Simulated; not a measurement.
**Two structures, one formula**

The two ends of one reaction step of CH5FN2O, closed shell (PBE0-D4/def2-TZVP).

A:

H1  (1.204, -1.053, 0.325)
N2  (1.015, -0.171, -0.131)
C3  (-0.273, 0.243, -0.091)
N4  (-0.523, 1.506, -0.530)
O5  (-1.187, -0.474, 0.321)
H6  (-0.611, -1.767, 0.901)
F7  (-0.014, -2.473, 1.196)
H8  (1.762, 0.497, -0.196)
H9  (0.124, 1.960, -1.150)
H10  (-1.495, 1.732, -0.645)
(Å)

B:

```
atom    x (Å)    y (Å)    z (Å)
  H1   0.9579  -1.5197   0.6143
  N2   1.0205  -0.1946   0.0041
  C3  -0.1783   0.2636  -0.0749
  N4  -0.5607   1.4746  -0.5384
  O5  -1.2007  -0.4598   0.3506
  H6  -0.8354  -1.3063   0.7029
  F7   0.5057  -2.3309   1.0295
  H8   1.7466   0.4217  -0.3279
  H9   0.0862   2.0255  -1.0699
 H10  -1.5419   1.6260  -0.6904
```

Basis: def2-TZVPP; cores frozen in the correlated methods. B3LYP uses VWN-RPA correlation.

Which structure is lower at CCSD(T), and by how much? (To be estimated.)

Computed: A, by 12.43 kcal/mol (electronic energy, against the other). By their contacts, A is a complex of CH₄N₂O ([NH2][C]([NH2])[O]) + HF and B is a complex of CH₄N₂O ([NH][C]([NH2])[OH]) + HF.

All methods give the same order:

```json
{"method": "SPW92", "E(B) − E(A) (kcal/mol)": "8.29"}
{"method": "PBE-D4", "E(B) − E(A) (kcal/mol)": "11.08"}
{"method": "BLYP-D4", "E(B) − E(A) (kcal/mol)": "12.07"}
{"method": "r2SCAN-D4", "E(B) − E(A) (kcal/mol)": "11.78"}
{"method": "B97M-V", "E(B) − E(A) (kcal/mol)": "13.03"}
{"method": "PBE0-D4", "E(B) − E(A) (kcal/mol)": "11.98"}
{"method": "B3LYP-D4", "E(B) − E(A) (kcal/mol)": "12.66"}
{"method": "r2SCAN0-D4", "E(B) − E(A) (kcal/mol)": "12.36"}
{"method": "BHLYP-D4", "E(B) − E(A) (kcal/mol)": "13.80"}
{"method": "CAM-B3LYP-D4", "E(B) − E(A) (kcal/mol)": "12.53"}
{"method": "wB97X-V", "E(B) − E(A) (kcal/mol)": "12.86"}
{"method": "wB97M-V", "E(B) − E(A) (kcal/mol)": "12.45"}
{"method": "B2PLYP", "E(B) − E(A) (kcal/mol)": "12.93"}
{"method": "PBE-QIDH", "E(B) − E(A) (kcal/mol)": "12.64"}
{"method": "RPA on PBE", "E(B) − E(A) (kcal/mol)": "12.20"}
{"method": "HF", "E(B) − E(A) (kcal/mol)": "17.00"}
{"method": "MP2", "E(B) − E(A) (kcal/mol)": "12.50"}
{"method": "CCSD", "E(B) − E(A) (kcal/mol)": "13.10"}
{"method": "CCSD(T)", "E(B) − E(A) (kcal/mol)": "12.43"}
```

No T1 diagnostic of these runs exceeds 0.014.

Labels in which every atom is bracketed show which atoms are joined, not bond orders.

For scale, one of the runs: CCSD(T)/def2-TZVPP, 225 basis functions (an equivalent command: `dft run in.yaml --threads 4`). The run took 2 min on 4 CPU threads (shared host), with 4.1 GiB of host memory at its peak.
